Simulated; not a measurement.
Input file:

```yaml
crystal:
  periodic: [false, false, false]
  atoms:
    - {symbol: N, position_ang: [0.000000, 0.000000, 0.000000]}
    - {symbol: S, position_ang: [0.000000, 0.000000, 1.321000]}
basis:
  gaussian: {orbitals: 6-31G}
magnetization: {spin_polarized: false, initial_magnetization: 1}
correlation: {method: fic_mrcisd_q, electrons: outside_noble_gas}
scf: {lower_state_search: full}
```

```sh
$ dft run in.yaml --threads 1 --pin off --events-out ev --progress --plain --max-ram 2393MiB
```

**Question.** One thing in this input was set wrong on purpose, beside settings that are merely unusual. What is the gravest fault, and what does the program do?

**Answer.** Method needs an active space. How the run ends: refused.
```
Error: this correlation method needs an active space: name one as the reference
```

Time and hardware: the CCSD(T)/6-31G run behind this (2 atoms in its input) lasted 0.03 s of wall time on one thread of AMD EPYC 9R45. The host was shared with other jobs. The program was a development build.
